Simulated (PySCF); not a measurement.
Spectrum to structure. Level of theory: TDDFT wB97X-D/def2-SVPD, vertical, gas phase, core orbitals frozen in the response (PySCF 2.14.0, density-fitted response routines). Geometries: PBE0-D3(BJ)/def2-SVP, one conformer each.

```
state  λ (nm)      f
   S1   222.2  0.038
   S2   218.1  0.058
   S3   178.0  0.021
   S4   176.2  0.088
   S5   166.4  0.019
   S6   165.1  0.031
```

**Question.** Which candidate is it? All have the formula C6H5NO2.
A. `O=[N+]([O-])C1=CC=CC=C1`
B. `O=C(O)C1=CC=CC=N1`
C. `[C@H]1(C#N)C(=O)OC=C1C`

**Answer.** C. Its S1, at 5.58 eV, is the highest among the candidates; the nearest of the others has S1 at 4.44 eV. S1 is HOMO→LUMO (46%), HOMO-1→LUMO (40%). Löwdin shares by element: HOMO carbon 61% or more, oxygen 19% or more (atoms not listed hold the other 20%); LUMO carbon 47% or more, oxygen 18% or more (atoms not listed hold the other 35%). At the same level the other candidates give, for their lowest levels:
- `O=[N+]([O-])c1ccccc1`: 304 nm (f 0.000); 272 nm (f 0.000); 254 nm (f 0.019); 238 nm (f 0.219); 197 nm (f 0.005); HOMO -9.94, LUMO -0.90 eV
- `O=C(O)c1ccccn1`: 279 nm (f 0.001); 239 nm (f 0.002); 232 nm (f 0.104); 232 nm (f 0.000); 208 nm (f 0.116); T1 3.93 eV; HOMO -9.62, LUMO -0.14 eV
Triplets come from the Tamm–Dancoff approximation.

Time and hardware: 3 timed runs behind this (TDDFT wB97X-D/def2-SVPD; inputs of 14 atoms) took 72 s to 3.5 min of wall time each, on one thread of Intel Xeon Platinum 8488C or Intel Xeon Platinum 8559C (where recorded). Some hosts were shared with other jobs.
